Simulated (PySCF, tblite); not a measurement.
# C₄H₃FO: diradical character, part 3 of 4

tblite 0.8.0 and PySCF 2.14.0. Atoms count from 0. The steps go on from the part before.

## (13) Diradical character (C4H3FO (triplet)): CASSCF and SC-NEVPT2/def2-SVP (4,4), geometry of multiplicity 3

What the job is given:

```
{"job": {"kind": "cas", "basis": "def2-SVP", "active": "natural", "max": 6}, "charge": 0, "high_spin_multiplicity": 3}
O      2.473825     1.249989     0.075765
C      1.323034     1.158649    -0.035617
C     -0.013296     1.096158    -0.160792
C     -0.787595    -0.090383    -0.130690
C     -0.208451    -1.406954     0.077314
F     -0.194817    -1.898909     1.326488
H     -0.489393     2.072607    -0.302222
H     -1.874479     0.029198    -0.219468
H     -0.201603    -2.198366    -0.681138
```

Method: CASSCF and SC-NEVPT2/def2-SVP spin states, gas phase.

What it wrote:

```text
start orbitals: natural orbitals of the high-spin HF determinant (converged)
active space: 4 electrons in 4 orbitals, 20 closed; orbitals optimised for multiplicities 3 1
macro   0  E = -327.1502639089  dE =  0.000e+00  |g| = 4.952e-02
macro   1  E = -327.1512518569  dE = -9.879e-04  |g| = 1.934e-02
macro   2  E = -327.1515073996  dE = -2.555e-04  |g| = 1.411e-02
macro   3  E = -327.1515319549  dE = -2.456e-05  |g| = 6.996e-03
macro   4  E = -327.1515432639  dE = -1.131e-05  |g| = 2.918e-03
macro   5  E = -327.1515464608  dE = -3.197e-06  |g| = 1.908e-03
macro   6  E = -327.1515476138  dE = -1.153e-06  |g| = 7.356e-04
macro   7  E = -327.1515477631  dE = -1.493e-07  |g| = 3.213e-04
macro   8  E = -327.1515478166  dE = -5.350e-08  |g| = 2.235e-04
CASSCF converged, mean energy = -327.1515478166
2S+1 = 3  root 0  E(CAS) = -327.15273570  E(NEVPT2) = -327.97640391  occupations 1.940 1.000 0.998 0.062
2S+1 = 3  root 1  E(CAS) = -326.98506858  E(NEVPT2) = -327.81679773  occupations 1.412 1.148 0.999 0.440
2S+1 = 1  root 0  E(CAS) = -327.15035994  E(NEVPT2) = -327.97672612  occupations 1.939 1.061 0.938 0.063
2S+1 = 1  root 1  E(CAS) = -326.98366923  E(NEVPT2) = -327.81626990  occupations 1.411 1.162 0.991 0.437
2S+1 = 1  root 2  E(CAS) = -326.94171126  E(NEVPT2) = -327.90573351  occupations 1.981 1.938 0.064 0.017
D(spin-spin) = -0.1656 cm-1, E/D = 0.041
D(spin-orbit) = 0.0005 cm-1, D(total) = -0.1657 cm-1, E/D = 0.042
```

Wall time 6.4 s (1 thread of Arm Neoverse N1, shared host); peak memory 0.46 GiB.

J and the spin gap of this run are not to be taken as properties: bonds changed.

## (14) Diradical character (C₄H₃FO (triplet)): CASSCF and SC-NEVPT2/def2-SVP (2,2), geometry of multiplicity 3

Settings changed since step 13:

```diff
@@ -1,2 +1,2 @@
-{"job": {"kind": "cas", "basis": "def2-SVP", "active": "natural", "max": 6}, "charge": 0, "high_spin_multiplicity": 3}
+{"job": {"kind": "cas", "basis": "def2-SVP", "active": "magnetic"}, "charge": 0, "high_spin_multiplicity": 3}
 O      2.473825     1.249989     0.075765
```

Level: CASSCF and SC-NEVPT2/def2-SVP spin states, gas phase.

What it wrote:

```text
start orbitals: natural orbitals of the high-spin HF determinant (converged)
active space: 2 electrons in 2 orbitals, 21 closed; orbitals optimised for multiplicities 3 1
macro   0  E = -327.1246585066  dE =  0.000e+00  |g| = 5.785e-02
macro   1  E = -327.1260574911  dE = -1.399e-03  |g| = 3.305e-02
macro   2  E = -327.1269476903  dE = -8.902e-04  |g| = 2.423e-02
macro   3  E = -327.1271188752  dE = -1.712e-04  |g| = 1.465e-02
macro   4  E = -327.1272378866  dE = -1.190e-04  |g| = 6.371e-03
macro   5  E = -327.1272486918  dE = -1.081e-05  |g| = 3.266e-03
macro   6  E = -327.1272512160  dE = -2.524e-06  |g| = 1.351e-03
macro   7  E = -327.1272515660  dE = -3.500e-07  |g| = 8.042e-04
macro   8  E = -327.1272516230  dE = -5.700e-08  |g| = 3.381e-04
macro   9  E = -327.1272516353  dE = -1.226e-08  |g| = 1.127e-04
CASSCF converged, mean energy = -327.1272516353
2S+1 = 3  root 0  E(CAS) = -327.12875061  E(NEVPT2) = -327.97533271  occupations 1.000 1.000
2S+1 = 1  root 0  E(CAS) = -327.12575266  E(NEVPT2) = -327.97544884  occupations 1.069 0.931
2S+1 = 1  root 1  E(CAS) = -326.91638655  E(NEVPT2) = -327.89912874  occupations 1.941 0.059
2S+1 = 1  root 2  E(CAS) = -326.90599455  E(NEVPT2) = -327.89710418  occupations 1.942 0.058
D(spin-spin) = -0.1832 cm-1, E/D = 0.019
D(spin-orbit) = 0.0010 cm-1, D(total) = -0.1833 cm-1, E/D = 0.020
```

It took 3 s on 1 thread of Arm Neoverse N1, shared host; peak memory 0.46 GiB.

J and the spin gap of this run are not to be taken as properties: bonds changed.

## (15) Diradical character (C4H3FO (triplet)): HF/def2-SVP, geometry of multiplicity 3

Settings changed since step 14:

```diff
@@ -1,2 +1,2 @@
-{"job": {"kind": "cas", "basis": "def2-SVP", "active": "magnetic"}, "charge": 0, "high_spin_multiplicity": 3}
+{"job": {"kind": "bs", "xc": "HF", "basis": "def2-SVP", "rks": true, "grid": 1}, "charge": 0, "high_spin_multiplicity": 3}
 O      2.473825     1.249989     0.075765
```

Level: HF/def2-SVP high-spin, broken-symmetry and restricted single points, gas phase.

What it wrote:

```text
high-spin state, multiplicity 3
final grid: 83760 points
cycle   1  E = -326.9444492406  dE =  1.235e+00  |g| = 5.837e-01  |ddm| = 2.418e+00
cycle   2  E = -327.0595035780  dE = -1.151e-01  |g| = 4.257e-01  |ddm| = 7.828e-01
cycle   3  E = -327.1301163953  dE = -7.061e-02  |g| = 8.736e-02  |ddm| = 3.542e-01
cycle   4  E = -327.1375517534  dE = -7.435e-03  |g| = 4.019e-02  |ddm| = 1.506e-01
cycle   5  E = -327.1402240609  dE = -2.672e-03  |g| = 2.292e-02  |ddm| = 9.307e-02
cycle   6  E = -327.1414926063  dE = -1.269e-03  |g| = 1.312e-02  |ddm| = 6.585e-02
cycle   7  E = -327.1420497577  dE = -5.572e-04  |g| = 5.319e-03  |ddm| = 5.910e-02
cycle   8  E = -327.1421300326  dE = -8.027e-05  |g| = 3.200e-03  |ddm| = 1.802e-02
cycle   9  E = -327.1421631743  dE = -3.314e-05  |g| = 1.845e-03  |ddm| = 1.214e-02
cycle  10  E = -327.1421772218  dE = -1.405e-05  |g| = 1.099e-03  |ddm| = 8.372e-03
cycle  11  E = -327.1421826700  dE = -5.448e-06  |g| = 6.030e-04  |ddm| = 5.982e-03
cycle  12  E = -327.1421842273  dE = -1.557e-06  |g| = 3.794e-04  |ddm| = 3.033e-03
cycle  13  E = -327.1421847213  dE = -4.940e-07  |g| = 2.898e-04  |ddm| = 1.333e-03
cycle  14  E = -327.1421850329  dE = -3.116e-07  |g| = 1.982e-04  |ddm| = 1.040e-03
cycle  15  E = -327.1421852021  dE = -1.693e-07  |g| = 1.362e-04  |ddm| = 7.423e-04
cycle  16  E = -327.1421852927  dE = -9.053e-08  |g| = 8.691e-05  |ddm| = 6.156e-04
cycle  17  E = -327.1421853308  dE = -3.813e-08  |g| = 4.001e-05  |ddm| = 5.055e-04
cycle  18  E = -327.1421853368  dE = -6.027e-09  |g| = 1.856e-05  |ddm| = 2.027e-04
converged SCF energy = -327.1421853368

broken-symmetry state, M_S = 0, start: spins of the second site flipped
final grid: 38616 points
cycle   1  E = -327.1376973741  dE = -1.313e-02  |g| = 5.086e-02  |ddm| = 2.249e-01
cycle   2  E = -327.1412723653  dE = -3.575e-03  |g| = 3.107e-02  |ddm| = 9.378e-02
cycle   3  E = -327.1436608221  dE = -2.388e-03  |g| = 1.425e-02  |ddm| = 9.938e-02
cycle   4  E = -327.1442890592  dE = -6.282e-04  |g| = 8.872e-03  |ddm| = 5.181e-02
cycle   5  E = -327.1445180745  dE = -2.290e-04  |g| = 4.785e-03  |ddm| = 3.379e-02
cycle   6  E = -327.1446146138  dE = -9.654e-05  |g| = 3.061e-03  |ddm| = 2.467e-02
cycle   7  E = -327.1446460643  dE = -3.145e-05  |g| = 1.412e-03  |ddm| = 1.510e-02
cycle   8  E = -327.1446531952  dE = -7.131e-06  |g| = 6.871e-04  |ddm| = 7.280e-03
cycle   9  E = -327.1446546696  dE = -1.474e-06  |g| = 3.548e-04  |ddm| = 3.160e-03
cycle  10  E = -327.1446550092  dE = -3.396e-07  |g| = 2.644e-04  |ddm| = 9.360e-04
cycle  11  E = -327.1446552604  dE = -2.512e-07  |g| = 1.988e-04  |ddm| = 7.470e-04
cycle  12  E = -327.1446554462  dE = -1.857e-07  |g| = 1.343e-04  |ddm| = 7.659e-04
cycle  13  E = -327.1446555665  dE = -1.203e-07  |g| = 6.616e-05  |ddm| = 8.615e-04
cycle  14  E = -327.1446555882  dE = -2.175e-08  |g| = 2.961e-05  |ddm| = 4.197e-04
cycle  15  E = -327.1446555909  dE = -2.664e-09  |g| = 1.592e-05  |ddm| = 1.357e-04
converged SCF energy = -327.1446555909

<S^2> high spin = 2.1011, broken symmetry = 1.1194
E(HS) - E(BS) = 542.16 cm-1
J_noodleman = -542.16 cm-1
J_unprojected = -271.08 cm-1
J_yamaguchi = -552.27 cm-1

restricted closed-shell singlet
final grid: 38616 points
cycle   1  E = -327.0007414330  dE = -7.885e-02  |g| = 2.814e-01  |ddm| = 1.893e+00
cycle   2  E = -327.0160265544  dE = -1.529e-02  |g| = 1.321e-01  |ddm| = 5.513e-01
cycle   3  E = -327.0218193395  dE = -5.793e-03  |g| = 3.307e-02  |ddm| = 2.278e-01
cycle   4  E = -327.0237149781  dE = -1.896e-03  |g| = 3.065e-02  |ddm| = 1.191e-01
cycle   5  E = -327.0257391537  dE = -2.024e-03  |g| = 3.145e-02  |ddm| = 1.257e-01
cycle   6  E = -327.0249188003  dE =  8.204e-04  |g| = 3.100e-02  |ddm| = 5.245e-02
cycle   7  E = -327.0162086406  dE =  8.710e-03  |g| = 5.868e-02  |ddm| = 7.272e-01
cycle   8  E = -327.0159849210  dE =  2.237e-04  |g| = 5.292e-02  |ddm| = 9.736e-02
cycle   9  E = -327.0168004430  dE = -8.155e-04  |g| = 2.780e-02  |ddm| = 2.271e-01
cycle  10  E = -327.0167137443  dE =  8.670e-05  |g| = 1.316e-02  |ddm| = 1.808e-01
cycle  11  E = -327.0167808009  dE = -6.706e-05  |g| = 5.542e-03  |ddm| = 6.469e-02
cycle  12  E = -327.0167858986  dE = -5.098e-06  |g| = 1.039e-03  |ddm| = 2.264e-02
cycle  13  E = -327.0167848933  dE =  1.005e-06  |g| = 4.514e-04  |ddm| = 1.447e-02
cycle  14  E = -327.0167847544  dE =  1.389e-07  |g| = 3.328e-04  |ddm| = 5.066e-03
cycle  15  E = -327.0167848101  dE = -5.577e-08  |g| = 1.073e-04  |ddm| = 1.874e-03
cycle  16  E = -327.0167848097  dE =  4.699e-10  |g| = 3.070e-05  |ddm| = 9.232e-04
converged SCF energy = -327.0167848097
```

Run time: 3.8 s. Hardware: 1 thread of Arm Neoverse N1, shared host; peak memory 0.46 GiB.

J and the spin gap of this run are not to be taken as properties: bonds changed.

In short:

| quantity | value |
| --- | --- |
| closed shell less high spin (no spin gap: the broken-symmetry state lies far lower) | 78.7 kcal/mol |

## (16) Diradical character (C4H3FO (triplet)): r2SCAN/def2-SVP, geometry of multiplicity 3

Settings changed since step 15:

```diff
@@ -1,2 +1,2 @@
-{"job": {"kind": "bs", "xc": "HF", "basis": "def2-SVP", "rks": true, "grid": 1}, "charge": 0, "high_spin_multiplicity": 3}
+{"job": {"kind": "bs", "xc": "r2SCAN", "basis": "def2-SVP", "rks": true, "grid": 2}, "charge": 0, "high_spin_multiplicity": 3}
 O      2.473825     1.249989     0.075765
```

With the program's defaults for keys left out, this is: r2SCAN/def2-SVP high-spin, broken-symmetry and restricted single points, gas phase.

What it wrote:

```text
high-spin state, multiplicity 3
final grid: 83760 points
cycle   1  E = -328.7214931239  dE = -2.347e-02  |g| = 1.703e-01  |ddm| = 5.924e-01
cycle   2  E = -328.6710943218  dE =  5.040e-02  |g| = 3.914e-01  |ddm| = 4.302e-01
cycle   3  E = -328.7337753808  dE = -6.268e-02  |g| = 5.062e-02  |ddm| = 3.047e-01
cycle   4  E = -328.7348494525  dE = -1.074e-03  |g| = 1.663e-02  |ddm| = 6.254e-02
cycle   5  E = -328.7349941753  dE = -1.447e-04  |g| = 6.960e-03  |ddm| = 2.345e-02
cycle   6  E = -328.7350338700  dE = -3.969e-05  |g| = 2.406e-03  |ddm| = 1.238e-02
cycle   7  E = -328.7350386114  dE = -4.741e-06  |g| = 9.971e-04  |ddm| = 5.062e-03
cycle   8  E = -328.7350390450  dE = -4.336e-07  |g| = 6.553e-04  |ddm| = 1.797e-03
cycle   9  E = -328.7350393231  dE = -2.781e-07  |g| = 1.544e-04  |ddm| = 1.018e-03
cycle  10  E = -328.7350393409  dE = -1.787e-08  |g| = 1.091e-04  |ddm| = 2.868e-04
cycle  11  E = -328.7350393496  dE = -8.627e-09  |g| = 5.728e-05  |ddm| = 1.817e-04
converged SCF energy = -328.7350393496

broken-symmetry state, M_S = 0, start: spins of the second site flipped
final grid: 83760 points
cycle   1  E = -328.7348821463  dE = -5.700e-03  |g| = 1.775e-02  |ddm| = 2.318e-01
cycle   2  E = -328.7351430840  dE = -2.609e-04  |g| = 2.050e-02  |ddm| = 5.227e-02
cycle   3  E = -328.7353317117  dE = -1.886e-04  |g| = 1.052e-02  |ddm| = 3.193e-02
cycle   4  E = -328.7353756361  dE = -4.392e-05  |g| = 1.029e-02  |ddm| = 2.044e-02
cycle   5  E = -328.7354242704  dE = -4.863e-05  |g| = 1.700e-03  |ddm| = 9.102e-03
cycle   6  E = -328.7354254783  dE = -1.208e-06  |g| = 1.041e-03  |ddm| = 2.397e-03
cycle   7  E = -328.7354260853  dE = -6.070e-07  |g| = 3.159e-04  |ddm| = 1.402e-03
cycle   8  E = -328.7354261492  dE = -6.389e-08  |g| = 1.083e-04  |ddm| = 5.366e-04
cycle   9  E = -328.7354261566  dE = -7.369e-09  |g| = 5.757e-05  |ddm| = 1.668e-04
converged SCF energy = -328.7354261566

<S^2> high spin = 2.0157, broken symmetry = 1.0203
E(HS) - E(BS) = 84.89 cm-1
J_noodleman = -84.89 cm-1
J_unprojected = -42.45 cm-1
J_yamaguchi = -85.29 cm-1

restricted closed-shell singlet
final grid: 83760 points
cycle   1  E = -326.9758477775  dE =  1.573e+00  |g| = 2.310e+00  |ddm| = 3.510e+00
cycle   2  E = -301.9473540302  dE =  2.503e+01  |g| = 6.666e+00  |ddm| = 1.894e+01
cycle   3  E = -327.7737622480  dE = -2.583e+01  |g| = 1.831e+00  |ddm| = 1.868e+01
cycle   4  E = -327.1955731099  dE =  5.782e-01  |g| = 2.261e+00  |ddm| = 3.489e+00
cycle   5  E = -328.4626035200  dE = -1.267e+00  |g| = 7.794e-01  |ddm| = 3.212e+00
cycle   6  E = -328.5056454662  dE = -4.304e-02  |g| = 6.863e-01  |ddm| = 2.678e+00
cycle   7  E = -328.5538717230  dE = -4.823e-02  |g| = 5.010e-01  |ddm| = 2.584e+00
cycle   8  E = -328.5455331404  dE =  8.339e-03  |g| = 5.374e-01  |ddm| = 2.563e+00
cycle   9  E = -328.6016632160  dE = -5.613e-02  |g| = 4.247e-01  |ddm| = 5.446e-01
cycle  10  E = -328.6328848152  dE = -3.122e-02  |g| = 3.490e-01  |ddm| = 3.468e-01
cycle  11  E = -328.6613080405  dE = -2.842e-02  |g| = 2.570e-01  |ddm| = 2.912e-01
cycle  12  E = -328.5986983262  dE =  6.261e-02  |g| = 4.192e-01  |ddm| = 6.571e-01
cycle  13  E = -328.5755331279  dE =  2.317e-02  |g| = 4.736e-01  |ddm| = 2.031e-01
cycle  14  E = -328.6014180244  dE = -2.588e-02  |g| = 4.151e-01  |ddm| = 2.419e-01
cycle  15  E = -328.6701816636  dE = -6.876e-02  |g| = 2.239e-01  |ddm| = 7.506e-01
cycle  16  E = -328.6369843591  dE =  3.320e-02  |g| = 3.283e-01  |ddm| = 1.400e+00
cycle  17  E = -328.6094749109  dE =  2.751e-02  |g| = 3.982e-01  |ddm| = 1.941e+00
cycle  18  E = -328.5905476070  dE =  1.893e-02  |g| = 4.359e-01  |ddm| = 1.899e-01
cycle  19  E = -328.6022588896  dE = -1.171e-02  |g| = 4.119e-01  |ddm| = 1.129e-01
cycle  20  E = -328.5933642124  dE =  8.895e-03  |g| = 4.275e-01  |ddm| = 1.069e-01
cycle  21  E = -328.6741815817  dE = -8.082e-02  |g| = 1.965e-01  |ddm| = 8.916e-01
cycle  22  E = -328.6284659427  dE =  4.572e-02  |g| = 3.532e-01  |ddm| = 5.475e-01
cycle  23  E = -328.5979353879  dE =  3.053e-02  |g| = 4.209e-01  |ddm| = 3.429e-01
cycle  24  E = -328.5996322692  dE = -1.697e-03  |g| = 4.165e-01  |ddm| = 7.014e-02
cycle  25  E = -328.6131744189  dE = -1.354e-02  |g| = 3.840e-01  |ddm| = 2.162e+00
cycle  26  E = -328.6558963410  dE = -4.272e-02  |g| = 2.699e-01  |ddm| = 1.765e+00
cycle  27  E = -328.6730107479  dE = -1.711e-02  |g| = 1.987e-01  |ddm| = 2.277e-01
cycle  28  E = -328.6689384685  dE =  4.072e-03  |g| = 2.181e-01  |ddm| = 7.064e-02
cycle  29  E = -328.6911225253  dE = -2.218e-02  |g| = 2.810e-02  |ddm| = 4.997e-01
cycle  30  E = -328.6835350705  dE =  7.587e-03  |g| = 1.297e-01  |ddm| = 2.817e-01
cycle  31  E = -328.6872592769  dE = -3.724e-03  |g| = 9.421e-02  |ddm| = 9.355e-02
cycle  32  E = -328.6898953105  dE = -2.636e-03  |g| = 5.776e-02  |ddm| = 9.918e-02
cycle  33  E = -328.6736187543  dE =  1.628e-02  |g| = 1.933e-01  |ddm| = 3.675e-01
cycle  34  E = -328.6870980046  dE = -1.348e-02  |g| = 9.547e-02  |ddm| = 2.665e-01
cycle  35  E = -328.6912907305  dE = -4.193e-03  |g| = 1.785e-02  |ddm| = 2.950e-01
SCF not converged, last energy = -328.6912907305
restart with level shift 0.3
final grid: 83760 points
cycle   1  E = -328.6037634080  dE = -5.460e-02  |g| = 4.756e-01  |ddm| = 1.879e+00
cycle   2  E = -328.6288672897  dE = -2.510e-02  |g| = 3.545e-01  |ddm| = 1.009e+00
cycle   3  E = -328.6652711916  dE = -3.640e-02  |g| = 7.405e-02  |ddm| = 3.497e-01
cycle   4  E = -328.6739752086  dE = -8.704e-03  |g| = 6.430e-02  |ddm| = 2.832e-01
cycle   5  E = -328.6793182229  dE = -5.343e-03  |g| = 4.361e-02  |ddm| = 2.604e-01
cycle   6  E = -328.6826806919  dE = -3.362e-03  |g| = 3.115e-02  |ddm| = 2.036e-01
cycle   7  E = -328.6847057836  dE = -2.025e-03  |g| = 3.481e-02  |ddm| = 1.574e-01
cycle   8  E = -328.6860280047  dE = -1.322e-03  |g| = 4.083e-02  |ddm| = 1.171e-01
cycle   9  E = -328.6869008013  dE = -8.728e-04  |g| = 4.730e-02  |ddm| = 9.222e-02
cycle  10  E = -328.6878364208  dE = -9.356e-04  |g| = 4.329e-02  |ddm| = 7.473e-02
...
cycle  60  E = -328.6914353888  dE = -5.322e-07  |g| = 7.751e-04  |ddm| = 1.092e-03
cycle  61  E = -328.6914356229  dE = -2.341e-07  |g| = 6.041e-04  |ddm| = 9.121e-04
cycle  62  E = -328.6914357381  dE = -1.152e-07  |g| = 5.780e-04  |ddm| = 7.260e-04
cycle  63  E = -328.6914357239  dE =  1.422e-08  |g| = 7.428e-04  |ddm| = 5.972e-04
cycle  64  E = -328.6914357009  dE =  2.303e-08  |g| = 8.405e-04  |ddm| = 3.998e-04
cycle  65  E = -328.6914356741  dE =  2.678e-08  |g| = 9.075e-04  |ddm| = 2.871e-04
cycle  66  E = -328.6914358404  dE = -1.663e-07  |g| = 6.662e-04  |ddm| = 5.492e-04
cycle  67  E = -328.6914359137  dE = -7.332e-08  |g| = 5.279e-04  |ddm| = 3.720e-04
cycle  68  E = -328.6914359165  dE = -2.820e-09  |g| = 5.661e-04  |ddm| = 2.854e-04
cycle  69  E = -328.6914360014  dE = -8.495e-08  |g| = 3.246e-04  |ddm| = 4.297e-04
cycle  70  E = -328.6914360023  dE = -8.340e-10  |g| = 3.857e-04  |ddm| = 2.609e-04
SCF not converged, last energy = -328.6914360023
```

It took 2.1 min on 1 thread of Arm Neoverse N1, shared host; peak memory 0.46 GiB.

The closed-shell SCF did not converge, so its energy is left aside; the high-spin and broken-symmetry states did.

J and the spin gap of this run are not to be taken as properties: bonds changed.

## (17) Diradical character (C₄H₃FO (triplet)): PBE0/def2-SVP, geometry of multiplicity 3

Settings changed since step 16:

```diff
@@ -1,2 +1,2 @@
-{"job": {"kind": "bs", "xc": "r2SCAN", "basis": "def2-SVP", "rks": true, "grid": 2}, "charge": 0, "high_spin_multiplicity": 3}
+{"job": {"kind": "bs", "xc": "PBE0", "basis": "def2-SVP", "rks": true, "grid": 1}, "charge": 0, "high_spin_multiplicity": 3}
 O      2.473825     1.249989     0.075765
```

Level: PBE0/def2-SVP high-spin, broken-symmetry and restricted single points, gas phase.

What it wrote:

```text
high-spin state, multiplicity 3
final grid: 38616 points
cycle   1  E = -328.5358888659  dE = -2.244e-02  |g| = 1.332e-01  |ddm| = 4.974e-01
cycle   2  E = -328.5213867665  dE =  1.450e-02  |g| = 2.398e-01  |ddm| = 2.846e-01
cycle   3  E = -328.5440972415  dE = -2.271e-02  |g| = 3.201e-02  |ddm| = 1.816e-01
cycle   4  E = -328.5445641295  dE = -4.669e-04  |g| = 1.092e-02  |ddm| = 3.572e-02
cycle   5  E = -328.5446621890  dE = -9.806e-05  |g| = 6.230e-03  |ddm| = 1.958e-02
cycle   6  E = -328.5447022630  dE = -4.007e-05  |g| = 1.339e-03  |ddm| = 1.404e-02
cycle   7  E = -328.5447041139  dE = -1.851e-06  |g| = 7.474e-04  |ddm| = 3.667e-03
cycle   8  E = -328.5447044941  dE = -3.803e-07  |g| = 3.927e-04  |ddm| = 1.306e-03
cycle   9  E = -328.5447046350  dE = -1.409e-07  |g| = 1.196e-04  |ddm| = 6.220e-04
cycle  10  E = -328.5447046630  dE = -2.794e-08  |g| = 5.285e-05  |ddm| = 3.801e-04
cycle  11  E = -328.5447046656  dE = -2.676e-09  |g| = 5.201e-05  |ddm| = 1.246e-04
converged SCF energy = -328.5447046656

broken-symmetry state, M_S = 0, start: spins of the second site flipped
final grid: 38616 points
cycle   1  E = -328.5443678415  dE = -4.521e-03  |g| = 1.756e-02  |ddm| = 1.695e-01
cycle   2  E = -328.5448526214  dE = -4.848e-04  |g| = 1.093e-02  |ddm| = 4.567e-02
cycle   3  E = -328.5449156327  dE = -6.301e-05  |g| = 1.110e-02  |ddm| = 2.530e-02
cycle   4  E = -328.5450015547  dE = -8.592e-05  |g| = 4.044e-03  |ddm| = 1.830e-02
cycle   5  E = -328.5450091041  dE = -7.549e-06  |g| = 1.589e-03  |ddm| = 4.220e-03
cycle   6  E = -328.5450107953  dE = -1.691e-06  |g| = 5.822e-04  |ddm| = 2.592e-03
cycle   7  E = -328.5450110241  dE = -2.289e-07  |g| = 1.716e-04  |ddm| = 9.200e-04
cycle   8  E = -328.5450110533  dE = -2.921e-08  |g| = 8.516e-05  |ddm| = 3.646e-04
cycle   9  E = -328.5450110631  dE = -9.786e-09  |g| = 2.705e-05  |ddm| = 2.515e-04
converged SCF energy = -328.5450110631

<S^2> high spin = 2.0164, broken symmetry = 1.0197
E(HS) - E(BS) = 67.25 cm-1
J_noodleman = -67.25 cm-1
J_unprojected = -33.62 cm-1
J_yamaguchi = -67.47 cm-1

restricted closed-shell singlet
final grid: 38616 points
cycle   1  E = -327.9415396377  dE =  4.224e-01  |g| = 1.270e+00  |ddm| = 2.752e+00
cycle   2  E = -325.1600483035  dE =  2.781e+00  |g| = 3.362e+00  |ddm| = 4.674e+00
cycle   3  E = -328.2619621295  dE = -3.102e+00  |g| = 8.187e-01  |ddm| = 3.469e+00
cycle   4  E = -328.4593418701  dE = -1.974e-01  |g| = 3.623e-01  |ddm| = 2.155e+00
cycle   5  E = -328.5012358292  dE = -4.189e-02  |g| = 4.169e-02  |ddm| = 6.921e-01
cycle   6  E = -328.5016395776  dE = -4.037e-04  |g| = 2.743e-02  |ddm| = 9.691e-02
cycle   7  E = -328.5017968467  dE = -1.573e-04  |g| = 1.033e-02  |ddm| = 3.635e-02
cycle   8  E = -328.5018244521  dE = -2.761e-05  |g| = 4.859e-03  |ddm| = 1.591e-02
cycle   9  E = -328.5018296180  dE = -5.166e-06  |g| = 1.889e-03  |ddm| = 5.995e-03
cycle  10  E = -328.5018305622  dE = -9.442e-07  |g| = 4.297e-04  |ddm| = 3.525e-03
cycle  11  E = -328.5018306413  dE = -7.910e-08  |g| = 1.887e-04  |ddm| = 9.643e-04
cycle  12  E = -328.5018306716  dE = -3.038e-08  |g| = 1.111e-04  |ddm| = 9.631e-04
cycle  13  E = -328.5018306783  dE = -6.635e-09  |g| = 7.303e-05  |ddm| = 3.997e-04
converged SCF energy = -328.5018306783
```

Wall time 14 s (1 thread of Arm Neoverse N1, shared host); peak memory 0.46 GiB.

J and the spin gap of this run are not to be taken as properties: bonds changed.

In short:

| quantity | value |
| --- | --- |
| closed shell less high spin (no spin gap: the broken-symmetry state lies far lower) | 26.9 kcal/mol |

[end of part 3 of 4]
